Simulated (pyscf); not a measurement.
# Multi-bond step: `[Cl][GeH3]` + `[ClH]` -> `[GeH2]` [singlet] + `[ClH]` + `[ClH]`

Gas phase, singlet surface, charge 0. Bonds broken: Ge1–Cl2, Ge1–H7, H3–Cl6. Bonds formed: Cl2–H3, Cl6–H7. PySCF, gas phase, ωB97X-D3(BJ)/def2-SVP geometries. MP2 and CC: frozen core, UHF for open shells. ΔMP2 is the change of the MP2 total energy from the triple- to the quadruple-zeta basis.

Transition state (Å):

```xyz
7

Ge    -0.9709    -0.3519    -1.0117
Cl     0.8887     0.7849     0.1642
H      0.4240     0.0821     1.2774
H     -1.5612     0.9452    -1.6378
H     -0.0957    -0.8928    -2.1798
Cl    -0.6526    -1.0496     2.1892
H     -1.1420    -1.0161     0.7663
```

One imaginary mode, 764i cm⁻¹; descent along it reached the two sides named, in the forms told below.

```
bond     change  reactant side (Å)  saddle  product side
-------  ------  -----------------  ------  ------------
Ge1–Cl2  breaks              2.180   2.476           2.6
Ge1–H7   breaks              1.526   1.906         2.381
H3–Cl6   breaks              1.290   1.809         2.239
Cl2–H3    forms              2.396   1.396         1.307
Cl6–H7    forms                3.1   1.505         1.324
```

Electronic energies relative to the separated reactants (kcal/mol):

| level | barrier | reaction energy | reverse barrier |
|---|---|---|---|
| ωB97X-D3(BJ)/def2-TZVP | 45.9 | +61.7 | -15.8 |
| PBE/def2-TZVP | 32.4 | +55.6 | -23.2 |
| r²SCAN/def2-TZVP | 37.7 | +61.0 | -23.3 |
| B3LYP-D3(BJ)/def2-TZVP | 38.2 | +54.7 | -16.5 |
| PBE0-D3(BJ)/def2-TZVP | 38.5 | +59.5 | -21.0 |
| M06-2X/def2-TZVP | 45.6 | +58.8 | -13.2 |
| ωB97M-D3(BJ)/def2-TZVP | 44.6 | +54.7 | -10.1 |
| HF/def2-TZVP | 68.3 | +55.4 | 12.9 |
| MP2/def2-QZVPP | 45.4 | +61.3 | -15.9 |
| CCSD/def2-TZVPP | 52.4 | +56.7 | -4.3 |
| CCSD(T)/def2-TZVPP | 48.7 | +57.5 | -8.8 |
| CCSD(T)/def2-TZVPP + ΔMP2(QZVPP) | 47.1 | +57.0 | -9.9 |

With CCSD(T)/def2-TZVPP + ΔMP2(QZVPP) energies and thermal terms (ideal gas, 1 atm, RRHO with modes under 100 cm⁻¹ raised to 100, one conformer, R ln 2 for chiral ones without a mode under 150 cm⁻¹), in kcal/mol:

| T (K) | ΔH‡ | ΔG‡ | ΔH | ΔG |
|---|---|---|---|---|
| 298 | 44.4 | 53.3 | +54.3 | +44.1 |
| 600 | 44.7 | 62.1 | +54.4 | +33.6 |
| 900 | 45.3 | 70.7 | +53.9 | +23.2 |
| 1200 | 46.0 | 79.1 | +53.2 | +13.1 |

On the product side the descent ends in an adduct with a Cl–Ge contact, 17.7 kcal/mol under the separated species and 1.9 kcal/mol under the saddle at ωB97X-D3(BJ)/def2-TZVP. At ωB97X-D3(BJ)/def2-TZVP, B3LYP-D3(BJ), M06-2X, ωB97M-D3(BJ)/def2-TZVP, MP2, CCSD, CCSD(T), CCSD(T) the saddle lies under the separated products, which points to a path from their complex (located at ωB97X-D3(BJ) alone), and parting the products costs more than the saddle. At PBE, r²SCAN, PBE0-D3(BJ) this geometry lies further under the separated products than the adduct does at ωB97X-D3(BJ). These are single points on another level's saddle, and without the adduct's energy at the same level they don't tell whether a reverse barrier remains. What is counted as broken (Cl–Ge) persists as a longer contact in the product adduct; parting that adduct is a step of its own. The same reactants can more easily swap their chlorine atoms, which gives Cl–GeH₃ + HCl again (barrier +32.2 kcal/mol at ωB97M-D3(BJ)/def2-TZVP, against +44.6 kcal/mol here). One saddle was located; it need not be the lowest between these sides. The CCSD(T) − MP2 part came from the unnamed code, without density fitting, on the same reference. The frozen core leaves the outer d or s,p core shells of the metals and heavy elements correlated in the MP2 and CC values, and def2-TZVPP describes them poorly, which can shift differences by a few kcal/mol. Elements up to Kr have no core potential and no relativistic terms here.
